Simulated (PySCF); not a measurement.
**Checking a proposed structure**

A compound C₅H₈O gives the data below (simulated from a calculation) and was assigned the structure `CC(=O)C1CC1`.

¹³C{¹H} NMR (computed): δ 194.0 (CH), 156.4 (CH), 149.9 (C), 21.7 (CH3), 15.3 (CH3).

¹H NMR (400 MHz, computed): δ 10.95 (s, 1H), 6.91 (qq, J = 9.1, 2.0 Hz, 1H), 2.32 (dq, J = 9.1, 2.1 Hz, 3H), 1.74 (quint, J = 2.1 Hz, 3H).

How the numbers were obtained: σ from GIAO-PBE/pcSseg-2, PBE0-D3(BJ)/def2-SVP structure, J couplings at B3LYP/pcJ-1 (without the spin–dipole term), in PySCF 2.14.0 with density-fitted response routines (no relativistic terms, a single conformation, isolated molecule, averaged over atoms made equivalent by symmetry, fast rotation or ring inversion).

Scale: ¹H (σ = 31.18 ppm) and ¹³C (σ = 179.39 ppm) against TMS (reference shieldings calculated alike).

Question: Compare with the shifts computed for the proposed structure, pairing carbons in order of shift.

Answer: Numbering as in the mapped SMILES `[CH3:1][C:2](=[O:3])[CH:4]1[CH2:5][CH2:6]1`. Hydrogens are named by the atom that carries them.

| atom | computed for proposal | given list | difference |
| --- | --- | --- | --- |
| C2 | 216.4 | 194.0 | +22.4 |
| C1 | 33.5 | 156.4 | -122.9 |
| C4 | 23.8 | 149.9 | -126.1 |
| C5 | 15.9 | 21.7 | -5.8 |
| C6 | 15.9 | 15.3 | +0.6 |

The rms difference is 79.4 ppm and the largest -126.1 ppm at C4 (three-membered-ring carbon). The proposal also would give 4 carbon signals, not 5. The carbon types in order of shift don't match either: C, CH3, CH, CH2, CH2 for the proposal against CH, CH, C, CH3, CH3 in the data. The proposal doesn't fit.

Question: Which isomer fits?

Answer: SMILES C/C=C(/C)C=O.

1. Carbon types of the structure: 1 × C, 2 × CH, 2 × CH3, which accounts for all hydrogens.
2. δC 194.0: aldehyde carbonyl carbon; low-lying n→π* states of the double bond to the heteroatom give a large paramagnetic term (-261 ppm).
3. δC 156.4: β carbon of a C=C–C=O unit; conjugation with the carbonyl draws π density from the β position.
4. δC 149.9: α carbon of a C=C–C=O unit; as expected for a trigonal carbon in a double bond.
5. δH 10.95: hydrogen on an aldehyde carbonyl carbon; the C=O anisotropy and electron withdrawal place aldehyde protons far downfield.
6. The protons at 2.32 and 6.91 share a coupling of 9.1 Hz (vicinal).

The shifts were computed for this structure.

Multiplet labels drop couplings under 1 Hz and merge nearly equal ones. Unscaled 3J(H,H) at this level run about 10 % above measured values. Shifts are as computed, not scaled to solution data. Of 1211 compounds with measured shifts, 218 miss one by over three times the rms of a fit or turn the order of signals round; such compounds aren't used in these exercises.

Wall times with 14 atoms in the input: B3LYP/pcJ-1 indirect spin-spin coupling, 36 s; PBE/pcSseg-2 NMR shielding (2 runs), 45 to 62 s each. They ran on one thread of Intel Xeon 6975P-C (where recorded). Each time covers all that its run computed. Some hosts were shared, so the times are rough.
